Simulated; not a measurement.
Relaxation of C$_{2}$H$_{5}$FO (9 atoms, charge 0, multiplicity 1), to a largest force component of 0.02 eV/Å in at most 50 steps.

Method: RKS PBE/6-31G.

```xyz
9
Properties=species:S:1:pos:R:3:forces:R:3
C 0.295 1.152 0.009 0.31 4.50 -1.19
O 0.104 0.009 0.829 0.31 0.36 0.34
C -0.271 -1.108 0.062 -2.11 -0.88 -1.19
F -0.483 -2.122 0.898 -0.50 -3.78 2.39
H 1.048 0.981 -0.743 0.87 -0.42 -0.41
H 0.323 0.442 1.692 -0.07 -0.64 0.33
H -0.639 1.452 -0.492 -0.34 -0.18 0.23
H -1.243 -0.909 -0.440 0.31 0.73 0.02
H 0.462 -1.370 -0.675 1.23 0.31 -0.53
```

Q: Where does it end, and by what steps?

A: It converged. Limits of this set-up: no polarisation functions. After 16 steps the energy has fallen by 1.421 eV; H6 moved furthest, 0.49 Å.

| step | energy less start (eV) | largest force component (eV/Å) | accepted |
| --- | --- | --- | --- |
| 0 | 0.0000 | 4.505 | yes |
| 1 | -0.7792 | 2.241 | yes |
| 2 | -1.2224 | 0.592 | yes |
| 3 | -1.2927 | 0.930 | yes |
| 4 | -1.3195 | 0.352 | yes |
| 5 | -1.3466 | 0.270 | yes |
| 6 | -1.3322 | 1.162 | no |
| 7 | -1.3696 | 0.276 | yes |
| 8 | -1.3892 | 0.247 | yes |
| 9 | -1.4031 | 0.479 | yes |
| 10 | -1.4107 | 0.291 | yes |
| 11 | -1.4161 | 0.203 | yes |
| 12 | -1.4183 | 0.105 | yes |
| 13 | -1.4172 | 0.189 | no |
| 14 | -1.4201 | 0.038 | yes |
| 15 | -1.4205 | 0.025 | yes |
| 16 | -1.4206 | 0.007 | yes |

```xyz
9
Properties=species:S:1:pos:R:3
C 0.348 1.492 -0.051
O -0.110 0.079 0.852
C -0.280 -1.185 0.118
F -0.750 -2.208 0.988
H 0.815 0.959 -0.937
H 0.614 0.081 1.523
H -0.688 1.755 -0.402
H -1.036 -0.938 -0.637
H 0.682 -1.506 -0.315
```

Whether the end is a true minimum wasn't checked by a vibrational analysis.

Time of the run: 16 s on 1 thread of AMD EPYC 9R45 96-Core Processor (Zen 5) (shared host), peak memory 0.14 GiB.
